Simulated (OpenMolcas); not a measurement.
**C2F2 (SMILES FC#CF): a chain of runs**

Aim: the energy (HF/ANO-RCC-MB), then the excited states (CASSCF(6,6)/ANO-RCC-VTZP), then the excited states (CASPT2(6,6)/ANO-RCC-VTZP) of C2F2. 

Program for the calculation: OpenMolcas 26.06.

### 1 Starting point

The species is C2F2 (4 atoms), meant as a singlet with charge 0. SMILES: `FC#CF`. The shape is that of a PBE0-D4/def2-TZVP optimisation.

Bond lengths: F1–C2 1.277 Å, C2–C3 1.184 Å, C3–F4 1.277 Å. Angles: F1–C2–C3 180.0°, C2–C3–F4 180.0°.

### 2 The energy at HF/ANO-RCC-MB (DKH2) (run 1)

step1.input

```
* C2F2 Hartree-Fock
&GATEWAY
Coord
4
bohr
F     -0.25775864     0.24188494     3.50128456
C     -0.06368377     0.05706973     1.10208828
C      0.11602918    -0.11413946    -1.12136348
F      0.31010406    -0.29895467    -3.52055977
Basis = ANO-RCC-MB
Group = NoSym
&SEWARD
&SCF
PrOrbitals = 1 1
```

Command:

```sh
$ export MOLCAS_MEM=1860
$ pymolcas step1.input > step1.log
```

The program printed (excerpt; [...] marks lines left out):

```text
--- Start Module: gateway ---
[...]
--- Stop Module: gateway /rc=_RC_ALL_IS_WELL_ ---
--- Start Module: seward ---
[...]
      Basis functions           20
--- Stop Module: seward /rc=_RC_ALL_IS_WELL_ ---
[...]
--- Start Module: scf ---
[...]
       Convergence after   8 Iterations
[...]
::    Total SCF energy                               -274.4912478604
[...]
      Total spin, S                                     0.0000000000
[...]
      Total electronic charge=   30.000000
      Total            charge=   -0.000000
[...]
      Dipole Moment (debye):
      Origin of the operator (angstrom)=    0.0139   -0.0151   -0.0051
                   X= -5.4165E-09               Y=  1.2093E-09               Z=  1.9854E-08           Total=  2.0615E-08
      Quadrupole Moment (debye*angstrom):
[...]
--- Stop Module: scf /rc=_RC_ALL_IS_WELL_ ---
[...]
```

Run time: 2.2 s. Hardware: 1 thread of Arm Neoverse V1, shared host; peak memory 0.38 GiB.

### 3 The vertical excitations at CASSCF(6,6)/ANO-RCC-VTZP (DKH2, RICD fitting, 3 states averaged) (run 2)

step2.inp

```
&GATEWAY
  Coord
  4
  bohr
  F     -0.25775864     0.24188494     3.50128456
  C     -0.06368377     0.05706973     1.10208828
  C      0.11602918    -0.11413946    -1.12136348
  F      0.31010406    -0.29895467    -3.52055977
  Basis = ANO-RCC-MB
  Group = NoSym

&SEWARD

&RASSCF
  FileOrb = $CurrDir/step1.ScfOrb
  Spin = 1
  Nactel = 6 0 0
  Inactive = 12
  Ras2 = 6
  CIRoot = 3 3 1
  OrbListing = Nothing
>>> COPY $Project.RunFile RUNFIL1
>>> COPY $Project.RasOrb INPORB

&GATEWAY
  Coord
  4
  bohr
  F     -0.25775864     0.24188494     3.50128456
  C     -0.06368377     0.05706973     1.10208828
  C      0.11602918    -0.11413946    -1.12136348
  F      0.31010406    -0.29895467    -3.52055977
  Basis = ANO-RCC-VTZP
  Group = NoSym
  RICD

&SEWARD
>>> COPY $Project.RunFile RUNFIL2

&EXPBAS

&RASSCF
  FileOrb = $Project.ExpOrb
  Spin = 1
  Nactel = 6 0 0
  Inactive = 12
  Ras2 = 6
  CIRoot = 3 3 1
  OrbListing = Nothing
  OrbAppear = Compact
```

Command:

```sh
$ export MOLCAS_MEM=1860
$ pymolcas step2.inp > step2.log
```

The program printed (excerpt; [...] marks lines left out):

```text
--- Start Module: gateway ---
[...]
      Basis functions           20
[...]
      Number of active orbitals                  6
[...]
      Spin quantum number                      0.0
[...]
      Active orbitals                            6
[...]
      Number of CSFs                           175
[...]
      Number of root(s) required                 3
[...]
      Convergence after 14 iterations
[...]
      Natural orbitals and occupation numbers for root  1
      sym 1:   1.982159   1.935965   1.935965   0.062955   0.062955   0.020001
      Natural orbitals and occupation numbers for root  2
      sym 1:   1.987872   1.485313   1.485314   0.513933   0.513934   0.013634
      Natural orbitals and occupation numbers for root  3
      sym 1:   1.987535   1.489273   1.489272   0.510090   0.510090   0.013739
      ************************************************************************************************************************
      *                                                    Final results                                                     *
[...]
::    RASSCF root number  1 Total energy:   -274.59365021
::    RASSCF root number  2 Total energy:   -274.23363836
::    RASSCF root number  3 Total energy:   -274.21071843
[...]
      Basis functions          120
[...]
      Convergence after 12 iterations
[...]
      Natural orbitals and occupation numbers for root  1
      sym 1:   1.981835   1.944866   1.944866   0.053778   0.053778   0.020876
      Natural orbitals and occupation numbers for root  2
      sym 1:   1.987536   1.487890   1.487889   0.511182   0.511181   0.014322
      Natural orbitals and occupation numbers for root  3
      sym 1:   1.987277   1.491037   1.491038   0.508228   0.508227   0.014192
      ************************************************************************************************************************
      *                                                    Final results                                                     *
[...]
::    RASSCF root number  1 Total energy:   -274.88341408
::    RASSCF root number  2 Total energy:   -274.52144466
::    RASSCF root number  3 Total energy:   -274.50249397
[...]
      Dipole Moment (debye):
      Origin of the operator (angstrom)=    0.0139   -0.0151   -0.0051
                   X=  2.4409E-07               Y= -5.4099E-08               Z=  9.4215E-07           Total=  9.7476E-07
      Quadrupole Moment (debye*angstrom):
[...]
```

Wall time 19 s (1 thread of Arm Neoverse V1, shared host); peak memory 0.38 GiB.

The roots found:

```csv
excited state,energy (eV)
1,9.850
2,10.365
```

### 4 The excited states at CASPT2(6,6)/ANO-RCC-VTZP (DKH2, RICD fitting, ipea shift 0.25 Eh, pt2 variant MS, 3 states averaged) (run 3)

step3.input

```
* C2F2 CASPT2
>>> EXPORT MOLCAS_PRINT=2

&GATEWAY
  Coord
  4
  bohr
  F     -0.25775864     0.24188494     3.50128456
  C     -0.06368377     0.05706973     1.10208828
  C      0.11602918    -0.11413946    -1.12136348
  F      0.31010406    -0.29895467    -3.52055977
  Basis = ANO-RCC-VTZP
  Group = NoSym
  RICD

&SEWARD

&RASSCF
  FileOrb = $CurrDir/step2.RasOrb
  Spin = 1
  Nactel = 6 0 0
  Inactive = 12
  Ras2 = 6
  CIRoot = 3 3 1
  OrbListing = Nothing
  OrbAppear = Compact

&CASPT2
  Multistate = all
  Imaginary = 0.2

&RASSI
  NrOfJobIphs = 1 all
  IphNames
  JOBMIX
  EJob
```

Command:

```sh
$ export MOLCAS_MEM=1860
$ pymolcas step3.input > step3.log
```

The program printed (excerpt; [...] marks lines left out):

```text
--- Start Module: gateway ---
[...]
      Basis functions          120
[...]
      Number of active orbitals                  6
[...]
      Spin quantum number                      0.0
[...]
      Active orbitals                            6
[...]
      Number of CSFs                           175
[...]
      Number of root(s) required                 3
[...]
      Convergence after  4 iterations
[...]
      printout of CI-coefficients larger than  0.05 for root  1
      energy=    -274.883414
      conf/sym  111111     Coeff  Weight
             1  222000  -0.96839 0.93778
            13  220020   0.11501 0.01323
            18  2udud0  -0.10369 0.01075
            27  u2d0ud   0.07255 0.00526
            29  202200   0.11501 0.01323
            38  ud2u0d  -0.07255 0.00526
[...]
      Natural orbitals and occupation numbers for root  1
      sym 1:   1.981835   1.944866   1.944866   0.053778   0.053778   0.020876
      Natural orbitals and occupation numbers for root  2
      sym 1:   1.987536   1.487889   1.487889   0.511182   0.511181   0.014322
      Natural orbitals and occupation numbers for root  3
      sym 1:   1.987277   1.491037   1.491038   0.508228   0.508227   0.014192
      ************************************************************************************************************************
      *                                                    Final results                                                     *
[...]
::    RASSCF root number  1 Total energy:   -274.88341414
::    RASSCF root number  2 Total energy:   -274.52144464
[...]
      Dipole Moment (debye):
      Origin of the operator (angstrom)=    0.0139   -0.0151   -0.0051
                   X=  3.3928E-07               Y= -1.4545E-07               Z=  8.5390E-08           Total=  3.7889E-07
      Quadrupole Moment (debye*angstrom):
[...]
::    MS-CASPT2 Root  3     Total energy:   -275.25148110
[...]
::    RASSI State    1     Total energy:    -275.58780264761685
::    RASSI State    2     Total energy:    -275.26628133141503
::    RASSI State    3     Total energy:    -275.25148110143084
[...]
  SPIN-FREE ENERGIES:
  (Shifted by EMIN (a.u.) =       -275.5878026476)
 SF State       Relative EMIN(au)   Rel lowest level(eV)    D:o, cm**(-1)
     1             0.0000000000        0.0000000000              0.0000
     2             0.3215213162        8.7490407215          70565.7723
     3             0.3363215462        9.1517754961          73814.0474
[...]
```

It took 26 s on 1 thread of Arm Neoverse V1, shared host; peak memory 0.2 GiB.

The roots found:

```csv
excited state,energy (eV),strength
1,8.749,0.0000
2,9.152,0.0000
```

### 5 Outcome

| quantity | value |
| --- | --- |
| run 1, HF/ANO-RCC-MB: total energy | -274.49125 Eh |
| run 1, HF/ANO-RCC-MB: dipole moment | 0.00 D |
| run 1, HF/ANO-RCC-MB: HOMO energy | -13.78 eV |
| run 1, HF/ANO-RCC-MB: LUMO energy | 5.55 eV |
| run 1, HF/ANO-RCC-MB: HOMO–LUMO gap | 19.33 eV |
| run 2, CASSCF(6,6)/ANO-RCC-VTZP: energy of the lowest of 3 roots | -274.88341 Eh |
| run 2, CASSCF(6,6)/ANO-RCC-VTZP: dipole moment (CASSCF density) | 0.00 D |
| run 2, CASSCF(6,6)/ANO-RCC-VTZP: lowest excitation energy within this active space | 9.85 eV |
| run 3, CASPT2(6,6)/ANO-RCC-VTZP: energy of the lowest of 3 roots | -275.58780 Eh |
| run 3, CASPT2(6,6)/ANO-RCC-VTZP: dipole moment (CASSCF density) | 0.00 D |
| run 3, CASPT2(6,6)/ANO-RCC-VTZP: lowest excitation energy within this active space | 8.75 eV |

**Reading.** The orbitals (run 2, CASSCF(6,6)/ANO-RCC-VTZP) are averaged over several states, so each root lies above its own optimum (it can stand above Hartree-Fock), and forces and dipoles share that bias. The basis has no diffuse functions, so Rydberg states are missing or pushed up, and the true lowest state may lie lower. 
